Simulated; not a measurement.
The input, for the program:

```yaml
crystal:
  periodic: [false, false, false]
  atoms:
    - {symbol: B, position_ang: [0.000000, -0.564500, 1.717940]}
    - {symbol: Si, position_ang: [0.000000, 0.370053, 0.040934]}
    - {symbol: N, position_ang: [0.000000, -0.439646, -1.417676]}
    - {symbol: H, position_ang: [0.000000, 1.852957, 0.133591]}
basis:
  gaussian: {orbitals: cc-pVDZ, point_charges: [{charge: -0.50, position_ang: [3.235, -0.305, 0.060]}]}
magnetization: {spin_polarized: false, initial_magnetization: 5}
correlation: {method: fic_mrcisd_q, electrons: all, active_space: {window: {electrons: 5, orbitals: 1}}}
accuracy: high
```

```sh
$ dft run in.yaml --threads 1 --pin off --events-out ev --progress --plain --max-ram 2393MiB
```

One thing in this input was set wrong on purpose, beside settings that are merely unusual. What is the gravest fault, and what does the program do?

Impossible active window. How the run ends: stopped by an error.
```
1109 factors; integrals over basis functions are off by at most 3.1e-9 eV
mean field evaluation 1: about -10022.5522 eV, gradient 1.4e1 eV
mean field evaluation 2: about -10022.6123 eV, gradient 1.4e1 eV
mean field evaluation 4: about -10024.8603 eV, gradient 2.9e0 eV
mean field evaluation 8: about -10025.0271 eV, gradient 5.6e-1 eV
mean field evaluation 16: about -10025.0425 eV, gradient 1.4e-4 eV
mean field evaluation 32: about -10025.0344 eV, gradient 1.4e-1 eV
mean field -10025.04250479 eV, -368.4135168333 hartree, gradient 3.8e-8 eV, S^2 8.750000; 3 other end points of the search recorded, 0 dependent functions left out
reference -10025.04250479 eV, -368.4135168333 hartree; 16, 11 occupied and 35, 40 virtual orbitals, 1109 factors
Error: 5 electrons in 1 orbitals form no window around the highest filled level of the reference
```

A run of the calculation behind this (4 atoms in its input) lasted 0.9 s of wall time on one thread of Arm Neoverse V2. The host was shared with other jobs. The program was a development build.
